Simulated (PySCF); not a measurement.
# C3H3O (SMILES O=C1[CH]C1): UMP2/3-21G

What is the vertical ionisation energy of C3H3O at UMP2/3-21G? Input form: a Python script.

The results are computed with PySCF 2.14.0.

## (1) The molecule

C3H3O has 7 atoms, charge 0, and is taken as a doublet. As SMILES, `O=C1[CH]C1`. The shape is that of a GFN2-xTB optimisation.

Bond lengths: O1–C2 1.188 Å, C2–C3 1.346 Å, C2–C4 1.620 Å, C3–C4 1.466 Å, C3–H5 1.067 Å, C4–H6 1.082 Å, C4–H7 1.084 Å. Some angles: O1–C2–C3 163.3°, O1–C2–C4 137.9°, C3–C2–C4 58.4°, C2–C3–C4 70.2°, C2–C4–C3 51.4°, C2–C3–H5 136.5°, C4–C3–H5 132.0°, C2–C4–H6 107.4°, C2–C4–H7 128.1°, C3–C4–H6 121.1°.

## (2) A single-point energy at UMP2/3-21G

calc.py

```python
# O=C1[CH]C1
from pyscf import gto, scf, mp

mol = gto.Mole()
mol.atom = [
    ('O', (-1.162790, -1.651160, 0.499680)),
    ('C', (-0.314330, -0.863700, 0.230610)),
    ('C', (0.877080, -0.265310, 0.045310)),
    ('C', (-0.197300, 0.726570, -0.057930)),
    ('H', (1.747120, -0.440160, -0.547070)),
    ('H', (-0.569260, 1.241580, 0.817650)),
    ('H', (-0.380510, 1.252180, -0.988240)),
]
mol.spin = 1
mol.basis = '3-21g'
mol.max_memory = 1860
mol.verbose = 3
mol.build()

myscf = scf.UHF(mol)
myscf.conv_tol = 1e-10
myscf.kernel()
if not myscf.converged:
    myscf = myscf.newton().run(myscf.mo_coeff, myscf.mo_occ)

pt = mp.MP2(myscf, frozen=4).run()
etot = pt.e_tot
print('Final energy', etot)
```

Started as:

```sh
$ OMP_NUM_THREADS=1 python calc.py
```

The program printed:

```text
converged SCF energy = -189.001840624682  <S^2> = 0.87477787  2S+1 = 2.1211109
E(UMP2) = -189.366598270409  E_corr = -0.364757645726582
E(SCS-UMP2) = -189.359553893445  E_corr = -0.35771326876311
Final energy -189.36659827040882
```

Wall time 0.99 s (1 thread of Arm Neoverse V1, shared host); peak memory 0.12 GiB.

## (3) The singlet cation

calc.py

```python
from pyscf import gto, scf, mp

system = gto.M(
    atom='''
O     -2.197355    -3.120240     0.944258
C     -0.593998    -1.632156     0.435790
C      1.657441    -0.501363     0.085623
C     -0.372843     1.373018    -0.109472
H      3.301578    -0.831782    -1.033812
H     -1.075745     2.346246     1.545135
H     -0.719060     2.366277    -1.867503
''',
    max_memory=1860,
    unit='bohr',
    verbose=3,
    charge=1,
    spin=0,
    basis='3-21g',
)

myscf = scf.RHF(system)
myscf.conv_tol = 1e-10
myscf.kernel()
if not myscf.converged:
    myscf = myscf.newton().run(myscf.mo_coeff, myscf.mo_occ)

pt = mp.MP2(myscf, frozen=4).run()
etot = pt.e_tot
print('E = %.10f Eh' % etot)
```

Started as:

```sh
$ OMP_NUM_THREADS=1 python calc.py
```

The program printed:

```text
converged SCF energy = -188.680324326467
E(RMP2) = -189.08443883709  E_corr = -0.4041145106229
E(SCS-RMP2) = -189.077146528617  E_corr = -0.39682220215001
E = -189.0844388371 Eh
```

Wall time 0.84 s (1 thread of Arm Neoverse V1, shared host); peak memory 0.12 GiB.

## (4) Results

Level: UMP2/3-21G, 4 core orbitals frozen.

```
                                                                 quantity          value
                                              doublet C3H3O: total energy  -189.36660 Eh
                      doublet C3H3O: dipole moment (Hartree–Fock density)         2.54 D
doublet C3H3O: HOMO energy (Hartree–Fock orbitals) (highest over α and β)       -9.52 eV
 doublet C3H3O: LUMO energy (Hartree–Fock orbitals) (lowest over α and β)        1.57 eV
               doublet C3H3O: correlation energy (4 core orbitals frozen)     -364.8 mEh
                         doublet C3H3O: ⟨S²⟩ of the reference determinant          0.875
                                             singlet cation: total energy  -189.08444 Eh
                      singlet cation: HOMO energy (Hartree–Fock orbitals)      -18.14 eV
                      singlet cation: LUMO energy (Hartree–Fock orbitals)       -7.59 eV
                    singlet cation: HOMO–LUMO gap (Hartree–Fock orbitals)       10.56 eV
              singlet cation: correlation energy (4 core orbitals frozen)     -404.1 mEh
                       vertical ionisation energy (to the singlet cation)       7.678 eV
```

The vertical ionisation energy comes to 7.68 eV (177 kcal/mol). Only the singlet of the ionised species was computed; a triplet could lie lower. ⟨S²⟩ (doublet C3H3O) is 0.87 where a pure doublet has 0.75: the reference is spin-contaminated. Mulliken charges (singlet cation) of the mean-field density run from -0.44 on C4 to +0.47 on C2.
